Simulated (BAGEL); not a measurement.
# C3H4ClF (SMILES C/C=C(\F)Cl) at HF/3-21G (density fitting with qzvpp-jkfit)

What is the energy change on altering one bond length of C3H4ClF at HF/3-21G (density fitting with qzvpp-jkfit)? 

Program for the calculation: BAGEL 1.2.2.

## 1. The molecule

C3H4ClF has 9 atoms, charge 0, and is taken as a singlet. As SMILES, `C/C=C(\F)Cl`. Geometry: relaxed at GFN2-xTB.

Bond lengths: C1–C2 1.497 Å, C2–C3 1.322 Å, C3–F4 1.342 Å, C3–Cl5 1.719 Å, C1–H6 1.085 Å, C1–H7 1.089 Å, C1–H8 1.089 Å, C2–H9 1.077 Å. Some angles: C1–C2–C3 123.0°, C2–C3–F4 122.1°, C2–C3–Cl5 125.6°, F4–C3–Cl5 112.3°, C1–C2–H9 118.9°, C3–C2–H9 118.1°, C2–C1–H6 110.4°, C2–C1–H7 110.6°, C2–C1–H8 110.5°, H6–C1–H7 109.0°.

## 2. The energy at HF/3-21G (density fitting with qzvpp-jkfit)

Contents of input.json:

```json
{ "bagel": [

{
  "title": "molecule",
  "basis": "3-21g",
  "df_basis": "qzvpp-jkfit",
  "angstrom": "true",
  "geometry": [
    { "atom": "C", "xyz": [      -0.378600,      -1.137660,       0.096920 ] },
    { "atom": "C", "xyz": [      -0.214320,       0.320190,       0.393790 ] },
    { "atom": "C", "xyz": [       0.551400,       1.119930,      -0.328600 ] },
    { "atom": "F", "xyz": [       1.244240,       0.676980,      -1.389110 ] },
    { "atom": "Cl", "xyz": [       0.788830,       2.799320,      -0.050830 ] },
    { "atom": "H", "xyz": [      -1.026970,      -1.602160,       0.832240 ] },
    { "atom": "H", "xyz": [       0.586730,      -1.641030,       0.107100 ] },
    { "atom": "H", "xyz": [      -0.809360,      -1.279000,      -0.893070 ] },
    { "atom": "H", "xyz": [      -0.741940,       0.743440,       1.231570 ] }
  ]
},

{
  "title": "hf"
},

{
  "title": "print",
  "file": "orbitals.molden",
  "orbitals": "true"
}

]}
```

Command:

```bash
$ BAGEL_NUM_THREADS=1 BAGEL input.json > input.out
```

What it wrote:

```text
* using 1 threads per process

  ===============================================================
  ===============================================================

  *** Geometry ***

  { "atom" : "C", "xyz" : [     -0.715450,     -2.149866,      0.183152 ] },
  { "atom" : "C", "xyz" : [     -0.405006,      0.605071,      0.744155 ] },
  { "atom" : "C", "xyz" : [      1.041995,      2.116361,     -0.620964 ] },
  { "atom" : "F", "xyz" : [      2.351273,      1.279307,     -2.625037 ] },
  { "atom" : "Cl", "xyz" : [      1.490673,      5.289948,     -0.096055 ] },
  { "atom" : "H", "xyz" : [     -1.940692,     -3.027644,      1.572706 ] },
  { "atom" : "H", "xyz" : [      1.108759,     -3.101097,      0.202390 ] },
  { "atom" : "H", "xyz" : [     -1.529469,     -2.416960,     -1.687658 ] },
  { "atom" : "H", "xyz" : [     -1.402063,      1.404898,      2.327330 ] },

  Number of auxiliary basis functions:      502

  Since a DF basis is specified, we compute 2- and 3-index integrals:
    o Being stored without compression. Storage requirement is 0.013 GB

  Number of basis functions:       57
  Number of electrons      :       48

    * METHOD: MOLECULE                             0.17

  *** RHF ***

  === Nuclear Repulsion ===
   213.4555838081

      * DIIS with orbital gradients will be used.

  === RHF iteration (3-21g) ===
      0       -671.32189088          0.02073697           0.04
      1       -671.41160007          0.01175693           0.04
      2       -671.44227554          0.00167963           0.04
      3       -671.44378293          0.00035747           0.04
      4       -671.44387020          0.00012772           0.04
      5       -671.44388442          0.00004835           0.04
      6       -671.44388587          0.00001403           0.04
      7       -671.44388598          0.00000572           0.04
      8       -671.44388600          0.00000142           0.04
      9       -671.44388600          0.00000061           0.04
     10       -671.44388600          0.00000019           0.04
     11       -671.44388600          0.00000006           0.04
     12       -671.44388600          0.00000002           0.04
     13       -671.44388600          0.00000001           0.04
    * SCF iteration converged.

    * Permanent dipole moment:
           (    0.543663,     0.603681,    -0.497985) a.u.

    * METHOD: HF                                   0.67

    * METHOD: PRINT                                0.01

  ===============================================================
```

It took 1.1 s on 1 thread of Arm Neoverse V2, shared host; peak memory 0.09 GiB.

## 3. The distorted shape, same level

Contents of calc.json:

```json
{ "bagel" : [

{
  "title" : "molecule",
  "basis" : "3-21g",
  "df_basis" : "qzvpp-jkfit",
  "angstrom" : true,
  "geometry" : [
    { "atom" : "C", "xyz" : [    0.138317,   -0.968050,    1.284920 ] },
    { "atom" : "C", "xyz" : [    0.302597,    0.489800,    1.581790 ] },
    { "atom" : "C", "xyz" : [    1.068317,    1.289540,    0.859400 ] },
    { "atom" : "F", "xyz" : [    1.761157,    0.846590,   -0.201110 ] },
    { "atom" : "Cl", "xyz" : [    1.305747,    2.968930,    1.137170 ] },
    { "atom" : "H", "xyz" : [   -0.510053,   -1.432550,    2.020240 ] },
    { "atom" : "H", "xyz" : [    1.103647,   -1.471420,    1.295100 ] },
    { "atom" : "H", "xyz" : [   -0.809360,   -1.279000,   -0.893070 ] },
    { "atom" : "H", "xyz" : [   -0.225023,    0.913050,    2.419570 ] }
  ]
},
{ "title" : "hf" },
{ "title" : "print", "file" : "orbitals.molden", "orbitals" : true }

]}
```

Command:

```bash
$ BAGEL_NUM_THREADS=1 BAGEL calc.json > calc.out
```

What it wrote:

```text
* using 1 threads per process

  ===============================================================
  ===============================================================

  *** Geometry ***

  { "atom" : "C", "xyz" : [      0.261381,     -1.829349,      2.428147 ] },
  { "atom" : "C", "xyz" : [      0.571825,      0.925588,      2.989150 ] },
  { "atom" : "C", "xyz" : [      2.018827,      2.436877,      1.624031 ] },
  { "atom" : "F", "xyz" : [      3.328104,      1.599823,     -0.380043 ] },
  { "atom" : "Cl", "xyz" : [      2.467504,      5.610465,      2.148940 ] },
  { "atom" : "H", "xyz" : [     -0.963860,     -2.707127,      3.817700 ] },
  { "atom" : "H", "xyz" : [      2.085591,     -2.780581,      2.447384 ] },
  { "atom" : "H", "xyz" : [     -1.529469,     -2.416960,     -1.687658 ] },
  { "atom" : "H", "xyz" : [     -0.425232,      1.725414,      4.572325 ] },

  Number of auxiliary basis functions:      502

  Since a DF basis is specified, we compute 2- and 3-index integrals:
    o Being stored without compression. Storage requirement is 0.013 GB

  Number of basis functions:       57
  Number of electrons      :       48

    * METHOD: MOLECULE                             0.17

  *** RHF ***

  === Nuclear Repulsion ===
   210.2888518405

      * DIIS with orbital gradients will be used.

  === RHF iteration (3-21g) ===
      0       -671.10211651          0.02080163           0.04
      1       -671.19512929          0.01279650           0.04
      2       -671.23216129          0.00188756           0.04
      3       -671.23437968          0.00050896           0.04
      4       -671.23452450          0.00024461           0.04
      5       -671.23456570          0.00006339           0.04
      6       -671.23456956          0.00001478           0.04
      7       -671.23456974          0.00000570           0.04
      8       -671.23456977          0.00000200           0.04
      9       -671.23456977          0.00000094           0.04
     10       -671.23456977          0.00000028           0.04
     11       -671.23456977          0.00000010           0.04
     12       -671.23456977          0.00000005           0.04
     13       -671.23456977          0.00000002           0.04
     14       -671.23456977          0.00000001           0.05
    * SCF iteration converged.

    * Permanent dipole moment:
           (    0.129302,     0.199273,    -1.068159) a.u.

    * METHOD: HF                                   0.71

    * METHOD: PRINT                                0.01

  ===============================================================
```

Wall time 1.1 s (1 thread of Arm Neoverse V2, shared host); peak memory 0.091 GiB.

## 4. Outcome

Level: HF/3-21G (density fitting with qzvpp-jkfit).

```
                                                         quantity          value
                                        first shape: total energy  -671.44389 Eh
                                       first shape: dipole moment         2.42 D
                                         first shape: HOMO energy       -9.99 eV
                                         first shape: LUMO energy        4.37 eV
                                       first shape: HOMO–LUMO gap       14.36 eV
                                    distorted shape: total energy  -671.23457 Eh
                                   distorted shape: dipole moment         2.78 D
                                     distorted shape: HOMO energy       -8.44 eV
                                     distorted shape: LUMO energy        0.35 eV
                                   distorted shape: HOMO–LUMO gap        8.79 eV
energy change with the C1–H8 bond stretched from 1.089 to 2.396 Å       5.696 eV
```

**Reading.** One bond (distorted shape) is far stretched, which a spin-restricted single reference describes badly; a broken-symmetry solution may lie lower. With the C1–H8 bond stretched from 1.089 to 2.396 Å the energy rises by 5.70 eV (550 kJ/mol). The first shape isn't relaxed at this level, so the change isn't measured from a minimum. A restricted reference can't describe the breaking bond well at this length.
